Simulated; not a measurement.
Input (PBE-QIDH/def2-TZVPD):

Input:
```yaml
crystal:
  periodic: [false, false, false]
  atoms:
    - {symbol: C, position_ang: [0.00329743, -0.68959053, 0.83425245]}
    - {symbol: C, position_ang: [-0.00671643, 0.63296015, 0.90078215]}
    - {symbol: C, position_ang: [0.00781639, -0.84964659, -0.66746692]}
    - {symbol: C, position_ang: [-0.00399140, 0.72131498, -0.62771037]}
    - {symbol: H, position_ang: [-0.01400541, 1.37887752, 1.67955288]}
    - {symbol: H, position_ang: [-0.87973595, -1.30934951, -1.10071269]}
    - {symbol: H, position_ang: [0.90403817, -1.29604212, -1.09676329]}
    - {symbol: H, position_ang: [0.89064925, 1.17483501, -1.05862435]}
    - {symbol: H, position_ang: [-0.90338201, 1.16145109, -1.06259646]}
basis:
  gaussian:
    orbitals: def2-TZVPD
hamiltonian:
  xc: {name: PBE-QIDH}
magnetization: {spin_polarized: true, initial_magnetization: 1}
correlation: {electrons: outside_noble_gas}
```

End of the output:

```
integrals: 0.34 GiB planned
1314 factors; integrals over basis functions are off by at most 1.3e-3 eV
mean field: 1.36 GiB planned
mean field evaluation 1: about -4211.1645 eV, gradient 2.6e1 eV
mean field evaluation 2: about -4211.2155 eV, gradient 2.6e1 eV
mean field evaluation 4: about -4214.6320 eV, gradient 2.6e0 eV
mean field evaluation 8: about -4214.7094 eV, gradient 3.7e-1 eV
mean field evaluation 16: about -4214.7232 eV, gradient 5.3e-3 eV
mean field -4214.72322580 eV, -154.8882217063 hartree, gradient 8.6e-6 eV, S^2 0.796501; 0 other end points of the search recorded, 0 dependent functions left out
4 core orbitals not correlated
reference -4214.72323828 eV, -154.8882221649 hartree; 11, 10 occupied and 178, 179 virtual orbitals, 1314 factors
second order -18.81479939 eV of doubles, -0.00000000 eV of singles
Total energy: -4220.99483808 eV, -155.1186992065 hartree
```
